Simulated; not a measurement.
Lewis adducts of Al(F)3. All species are isolated molecules in the gas phase. One relaxed conformer stands for each flexible species; it need not be the lowest. Strings in code marks are SMILES.

Quantity: electronic binding energy of the ligand (relaxed singlet parts, no counterpoise or zero-point term), in eV. The restricted reference of [Al(F)3(pyridine)] and `c1ccncc1` is unstable towards unrestricted orbitals.

A: NH3: [Al(F)3(NH3)]
B: pyridine: [Al(F)3(pyridine)]
C: N(CH3)3: [Al(F)3(N(CH3)3)]

### Question
Rank these by electronic binding energy of the ligand (relaxed singlet parts, no counterpoise or zero-point term) (lowest first), as frozen-core CCSD(T)/cc-pVTZ // B3LYP-D3(BJ)/def2-SVP gives it.

### Answer
A (1.85 eV), B (1.94 eV), C (2.13 eV)
